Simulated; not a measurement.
Compare A (`COCCN`) with its isomer B (`CCNCO`).

Gas-phase electronic energies from the program, PBE0-D4/def2-TZVP geometries. CBS: MP2 limit from def2 TZ/QZ plus the TZ coupled-cluster correction, frozen cores. Functionals use def2-TZVPP. One conformer a species, not always the lowest.

Question: Which is lower in electronic energy at CCSD(T)/CBS, and by how much? (Estimate.)

Answer: Computed: B, by 35.4 kJ/mol.

Question: Give E(B) − E(A) in kJ/mol with ωB97M-V, LDA (SPW92), PBE0-D4, B2PLYP, PBE-D4, BLYP-D4, CCSD/def2-TZVPP. (Estimate.)

Answer: The calculation gave: ωB97M-V -34.0, LDA (SPW92) -37.8, PBE0-D4 -35.9, B2PLYP -33.4, PBE-D4 -34.5, BLYP-D4 -30.0, CCSD/def2-TZVPP -34.2. None reverses the order clearly.

Question: Does the order hold for the free energy at 298.15 K (harmonic terms from PBE0-D4)? (Best estimate.)

Answer: The calculation gave: Yes: G(B) − G(A) = -33.9 kJ/mol, for one conformer each.

Largest T1 diagnostic: 0.010.

Leaving LDA and LC-ωPBE aside and taking each functional with its dispersion term where it has one, the values, not all of them listed here, spread over 7.4 kJ/mol, from PBE-QIDH to BLYP-D4. In def2-TZVPP, CCSD(T) changes the Hartree–Fock value by −3.1 kJ/mol (the triples alone add −0.0 kJ/mol) and MP2 changes it by −6.3 kJ/mol.

Wall times of runs on species here (14 atoms): BLYP-D4/def2-TZVPP single point (2 runs), 2.2 to 4.1 s each; CCSD(T)/def2-TZVPP single point (2 runs), 4.4 to 7.7 min each. They ran on 4 threads of Arm Neoverse N1 or Arm Neoverse V2. The hosts were shared, so the times are rough. The program was a development build.
